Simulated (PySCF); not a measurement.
Molecule: Ethylisocyanate (N(CC)=C=O, C₃H₅NO).

Molfile (atoms numbered from 1):
```
C3H5NO
     RDKit          3D

 10  9  0  0  0  0  0  0  0  0999 V2000
   -1.1105   -0.3791    0.0674 C   0  0  0  0  0  0  0  0  0  0  0  0
   -0.1614    0.8052    0.0113 C   0  0  0  0  0  0  0  0  0  0  0  0
    1.2070    0.4299   -0.1243 N   0  0  0  0  0  0  0  0  0  0  0  0
    2.0057   -0.4600   -0.1381 C   0  0  0  0  0  0  0  0  0  0  0  0
    2.8654   -1.2573   -0.1681 O   0  0  0  0  0  0  0  0  0  0  0  0
   -2.1492   -0.0331    0.1761 H   0  0  0  0  0  0  0  0  0  0  0  0
   -1.0440   -0.9797   -0.8523 H   0  0  0  0  0  0  0  0  0  0  0  0
   -0.8751   -1.0314    0.9221 H   0  0  0  0  0  0  0  0  0  0  0  0
   -0.4237    1.4649   -0.8324 H   0  0  0  0  0  0  0  0  0  0  0  0
   -0.2646    1.4218    0.9203 H   0  0  0  0  0  0  0  0  0  0  0  0
  1  2  1  0
  2  3  1  0
  3  4  2  0
  4  5  2  0
  1  6  1  0
  1  7  1  0
  1  8  1  0
  2  9  1  0
  2 10  1  0
M  END
```

Geometry PBE0-D3(BJ)/def2-SVP throughout; GIAO in PySCF 2.14.0 with density-fitted response routines, gas phase, one conformer, non-relativistic; equivalent atoms averaged; basis pcSseg-2.

Q: How do the absolute shieldings σ depend on the functional? (ppm; last column core-seconds on 1 thread of an Arm Neoverse V1, shared host)

A: 
```tsv
functional	kind	C4	C2	C1	N3	O5	H9/H10	H6/H7/H8	core-s
WP04	global hybrid	50.2	128.5	150.4	206.5	190.8	28.46	30.30	34
B97-2	global hybrid	60.1	143.0	162.9	217.0	201.2	28.14	30.06	28
BHandHLYP	global hybrid	54.6	145.3	163.4	219.6	205.3	28.28	30.11	24
CAM-B3LYP	range-separated hybrid	53.5	143.3	162.2	218.3	204.2	28.16	30.01	32
wB97X-D	range-separated hybrid	56.5	144.9	164.1	218.2	201.8	28.23	30.07	26
LC-wPBE	range-separated hybrid	54.8	150.7	168.9	223.5	208.0	28.30	30.05	36
```

Q: Which nucleus moves most, in ppm?

A: C2 (sp3 CH2 bonded to N): from 128.5 ppm with WP04 to 150.7 ppm with LC-wPBE. The smallest spread is 0.29 ppm, at H6/H7/H8. Proton shifts span only some 12 ppm, so a few tenths of a ppm matter as much there as several ppm in carbon.
